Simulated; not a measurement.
in.yaml

```yaml
crystal:
  periodic: [false, false, false]
  atoms:
    - {symbol: Ga, position_ang: [0.084376, 0.005225, 1.835545]}
    - {symbol: C, position_ang: [-0.080498, 0.013599, -0.341196]}
    - {symbol: O, position_ang: [-0.003878, -0.018825, -1.494349]}
basis:
  gaussian: {orbitals: cc-pVDZ}
magnetization: {spin_polarized: true, initial_magnetization: 1}
correlation: {method: ccsd_t, electrons: valence, diis_vectors: 2}
accuracy: high
output: {forces: true}
```

```sh
$ dft run in.yaml --threads 1 --pin off --events-out ev --progress --plain --max-ram 2393MiB
```

The program prints:

```
1066 factors; integrals over basis functions are off by at most 4.4e-9 eV
mean field evaluation 1: about -55398.4659 eV, gradient 1.8e1 eV
mean field evaluation 2: about -55398.4727 eV, gradient 1.8e1 eV
mean field evaluation 4: about -55400.1607 eV, gradient 2.1e0 eV
mean field evaluation 8: about -55400.2637 eV, gradient 2.1e-1 eV
mean field evaluation 16: about -55400.2682 eV, gradient 1.4e-8 eV
mean field evaluation 32: about -55400.2687 eV, gradient 1.3e-3 eV
mean field evaluation 64: about -55400.2682 eV, gradient 6.2e-3 eV
mean field evaluation 96: about -55400.2711 eV, gradient 3.2e-2 eV
mean field evaluation 128: about -55400.2693 eV, gradient 1.4e-2 eV
mean field evaluation 160: about -55400.2675 eV, gradient 9.5e-2 eV
...
cycle   7  -10.11136332 eV  change    3.6e-8 eV  update   7.9e-8
cycle   8  -10.11136336 eV  change   -3.8e-8 eV  update   5.4e-8
cycle   9  -10.11136336 eV  change  -1.8e-10 eV  update   4.0e-8
cycle  10  -10.11136270 eV  change    6.7e-7 eV  update   1.4e-7
cycle  11  -10.11136276 eV  change   -6.9e-8 eV  update   5.0e-8
cycle  12  -10.11136272 eV  change    4.4e-8 eV  update   2.1e-8
cycle  13  -10.11136273 eV  change   -1.3e-8 eV  update   1.1e-8
cycle  14  -10.11136274 eV  change   -2.3e-9 eV  update   5.8e-9
cycle  15  -10.11136274 eV  change   -3.3e-9 eV  update   3.3e-9
cycle  16  -10.11136274 eV  change    1.4e-9 eV  update   1.7e-9
perturbative correction -0.42623787 eV, -0.0156639528 hartree
the calculation of the forces begins
Total energy: -55410.80583927 eV, -2036.3095557998 hartree
Atom 0 at     0.084376     0.005225     1.835545 Å, force     0.022863     0.001527     0.505811 eV/Å
Atom 1 at    -0.080498     0.013599    -0.341196 Å, force    -0.011693    -0.000469    -0.235037 eV/Å
Atom 2 at    -0.003878    -0.018825    -1.494349 Å, force    -0.011171    -0.001058    -0.270774 eV/Å
Dipole moment:    -0.029321     0.005023    -0.119009 e Å
```

Forces (eV/Å):
```
Ga   0.023  0.002  0.506
C   -0.012  0.000 -0.235
O   -0.011 -0.001 -0.271
```

Ran on 1 thread of Intel Xeon Platinum 8259CL, shared host: 61 s wall, 0.36 GiB peak host memory.
